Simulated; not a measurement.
For 1T (CdI2-type) PdTe2, PBE-D3(BJ) (PAW) gives:

```
Quantity                      Value
-------------------  --------------
lattice constant a          4.049 Å
lattice parameter c         5.045 Å
formation enthalpy   -0.347 eV/atom
```

Question: What does PBE0 (PAW) give for the same quantities?

Answer: 
- lattice constant a: 4.059 Å (rises by 0.2 %)
- lattice parameter c: 5.159 Å (increases by 2.3 %)
- formation enthalpy: -0.399 eV/atom (moves by -0.052 eV/atom)

Changes are worked out from the printed values.

Unless a cell is named, each level is at its own relaxed cell (PBE-D3(BJ) 23.87, PBE0 24.53 Å³/atom).

Levels without +SOC leave out spin–orbit coupling, which shifts energies and cells of such heavy elements.

Caveats: the cell comes from a level without a dispersion term, which matters for the spacing of layers, chains or molecules (PBE0). The program's density-functional and Hartree–Fock values are scalar-relativistic unless marked +SOC, with PAW data made under PBE.
